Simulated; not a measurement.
Input file:

```yaml
crystal:
  periodic: [false, false, false]
  atoms:
    - {symbol: P, position_ang: [0.000000, 0.000000, 0.000000]}
    - {symbol: Ga, position_ang: [0.000000, 0.000000, 2.129300]}
basis:
  gaussian: {orbitals: def2-mTZVP, point_charges: [{charge: -1.00, position_ang: [4.223, -0.566, -0.658]}]}
magnetization: {spin_polarized: false}
correlation: {method: ccsdt_q, electrons: outside_noble_gas}
```

```sh
$ dft run in.yaml --threads 1 --pin off --events-out ev --progress --plain --max-ram 2393MiB
```

Log:

```
838 factors; integrals over basis functions are off by at most 2.0e-7 eV
mean field evaluation 1: about -61601.2524 eV, gradient 1.8e1 eV
mean field evaluation 2: about -61601.2538 eV, gradient 1.8e1 eV
mean field evaluation 4: about -61602.9486 eV, gradient 1.6e0 eV
mean field evaluation 8: about -61602.9836 eV, gradient 7.4e-1 eV
mean field evaluation 16: about -61603.6986 eV, gradient 1.3e-3 eV
mean field evaluation 32: about -61602.8846 eV, gradient 1.4e-2 eV
mean field evaluation 64: about -61603.6833 eV, gradient 1.3e0 eV
mean field evaluation 96: about -61603.6944 eV, gradient 2.6e-1 eV
mean field evaluation 128: about -61603.5032 eV, gradient 2.1e0 eV
mean field evaluation 160: about -61603.6812 eV, gradient 1.4e0 eV
...
mean field -61603.69863676 eV, -2263.8941684141 hartree, gradient 4.4e-6 eV, S^2 0.000000; 15 other end points of the search recorded, 0 dependent functions left out; unrestricted orbitals would lower it
determinant -61603.69863676 eV, -2263.8941684141 hartree, with singles and doubles -61608.33962783 eV, -2264.0647216905 hartree
determinant -61603.17807491 eV, -2263.8750381191 hartree, with singles and doubles -61607.64462022 eV, -2264.0391806317 hartree
determinant -61602.88462360 eV, -2263.8642539823 hartree, with singles and doubles -61608.18830362 eV, -2264.0591606280 hartree
determinant -61603.69863676 eV, -2263.8941684141 hartree, with singles and doubles -61608.47755932 eV, -2264.0697905792 hartree
determinant -61602.88462360 eV, -2263.8642539823 hartree, with singles and doubles -61608.17050158 eV, -2264.0585064152 hartree
...
unrestricted determinant -61604.77370219 eV, -2263.9336763400 hartree, S^2 1.0594
19 core orbitals not correlated: weight in the atoms' cores, before any rotation towards them, 0.996 or more for the frozen orbitals, at most 0.004 for the correlated occupied ones
reference -61603.69863676 eV, -2263.8941684141 hartree; 4, 4 occupied and 35, 35 virtual orbitals, 838 factors
second order -3.63010392 eV of doubles, -0.00000000 eV of singles
...
cycle  34  -5.15391563 eV  change   -1.9e-6 eV  update   2.4e-5
cycle  35  -5.15390773 eV  change    7.9e-6 eV  update   1.0e-5
cycle  36  -5.15389885 eV  change    8.9e-6 eV  update   5.0e-6
cycle  37  -5.15389626 eV  change    2.6e-6 eV  update   2.8e-6
cycle  38  -5.15389734 eV  change   -1.1e-6 eV  update   1.7e-6
cycle  39  -5.15389871 eV  change   -1.4e-6 eV  update   1.1e-6
cycle  40  -5.15390012 eV  change   -1.4e-6 eV  update   8.2e-7
cycle  41  -5.15390088 eV  change   -7.6e-7 eV  update   8.1e-7
cycle  42  -5.15390134 eV  change   -4.6e-7 eV  update   6.2e-7
cycle  43  -5.15390200 eV  change   -6.6e-7 eV  update   5.2e-7
perturbative correction -0.43550533 eV, -0.0160045256 hartree
WARN: these amplitudes may be one of several solutions (largest doubles amplitude 0.83, level shift 0.00 eV)
Total energy: -61609.28804408 eV, -2264.0995753447 hartree
```

The T1 diagnostic is 0.386, too large for the energy to be relied on.

Ran on 1 thread of Arm Neoverse V2, shared host: 28 s wall, 0.19 GiB peak host memory.
